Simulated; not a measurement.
Input file:

```yaml
crystal:
  periodic: [false, false, false]
  atoms:
    - {symbol: B, position_ang: [0.000000, 0.000000, 0.591174]}
    - {symbol: B, position_ang: [0.000000, 0.000000, -0.795772]}
    - {symbol: H, position_ang: [0.000000, 0.916884, 1.097241]}
    - {symbol: H, position_ang: [0.000000, -0.916884, 1.097241]}
basis:
  gaussian: {orbitals: 6-31G}
magnetization: {spin_polarized: true, initial_magnetization: 2}
hamiltonian: {pseudopotentials: {relativity: none}}
correlation: {method: ccsdt, electrons: valence}
accuracy: high
scf: {omitted_lower_state_checks: [cluster_reference]}
```

```sh
$ dft run in.yaml --threads 1 --pin off --events-out ev --progress --plain --max-ram 2393MiB
```

Task: Roughly how long does this take on 1 thread of Arm Neoverse V2, shared host, and how much host memory?

Result: 1.3 s wall and 0.09 GiB.

```
these checks for a lower state are left out or cut short: cluster_reference
531 factors; integrals over basis functions are off by at most 2.9e-9 eV
mean field evaluation 1: about -1367.6631 eV, gradient 1.1e1 eV
mean field evaluation 2: about -1367.6681 eV, gradient 1.1e1 eV
mean field evaluation 4: about -1368.9794 eV, gradient 2.0e0 eV
mean field evaluation 8: about -1369.1646 eV, gradient 1.4e-4 eV
mean field -1369.16451495 eV, -50.3158678713 hartree, gradient 8.6e-8 eV, S^2 2.003219; 0 other end points of the search recorded, 0 dependent functions left out
2 core orbitals not correlated: weight in the atoms' cores, before any rotation towards them, 1.000 or more for the frozen orbitals, at most 0.000 for the correlated occupied ones
reference -1369.16451495 eV, -50.3158678713 hartree; 5, 3 occupied and 15, 17 virtual orbitals, 531 factors
second order -1.94701440 eV of doubles, -0.00000000 eV of singles
cycle   1  -2.33440552 eV  change   -3.9e-1 eV  update   5.8e-2
cycle   2  -2.57660511 eV  change   -2.4e-1 eV  update   3.2e-2
cycle   3  -2.63195224 eV  change   -5.5e-2 eV  update   1.7e-2
cycle   4  -2.64557728 eV  change   -1.4e-2 eV  update   8.9e-3
cycle   5  -2.64521915 eV  change    3.6e-4 eV  update   2.5e-3
cycle   6  -2.64506331 eV  change    1.6e-4 eV  update   1.0e-3
cycle   7  -2.64537333 eV  change   -3.1e-4 eV  update   4.8e-4
cycle   8  -2.64566761 eV  change   -2.9e-4 eV  update   2.1e-4
cycle   9  -2.64570176 eV  change   -3.4e-5 eV  update   9.4e-5
cycle  10  -2.64566547 eV  change    3.6e-5 eV  update   4.1e-5
cycle  11  -2.64568636 eV  change   -2.1e-5 eV  update   2.1e-5
cycle  12  -2.64569035 eV  change   -4.0e-6 eV  update   9.5e-6
cycle  13  -2.64569269 eV  change   -2.3e-6 eV  update   4.1e-6
cycle  14  -2.64568907 eV  change    3.6e-6 eV  update   1.5e-6
cycle  15  -2.64568630 eV  change    2.8e-6 eV  update   7.5e-7
cycle  16  -2.64568569 eV  change    6.0e-7 eV  update   2.9e-7
cycle  17  -2.64568565 eV  change    4.1e-8 eV  update   1.2e-7
cycle  18  -2.64568567 eV  change   -2.1e-8 eV  update   5.3e-8
cycle  19  -2.64568569 eV  change   -2.1e-8 eV  update   2.8e-8
cycle  20  -2.64568568 eV  change    1.5e-8 eV  update   2.1e-8
cycle  21  -2.64568566 eV  change    1.5e-8 eV  update   1.1e-8
cycle  22  -2.64568566 eV  change    4.6e-9 eV  update   4.8e-9
cycle  23  -2.64568565 eV  change    2.1e-9 eV  update   2.0e-9
cycle  24  -2.64568565 eV  change   1.1e-10 eV  update  8.3e-10
Total energy: -1371.81020060 eV, -50.4130950258 hartree
Checks for a lower state left out: cluster_reference
```
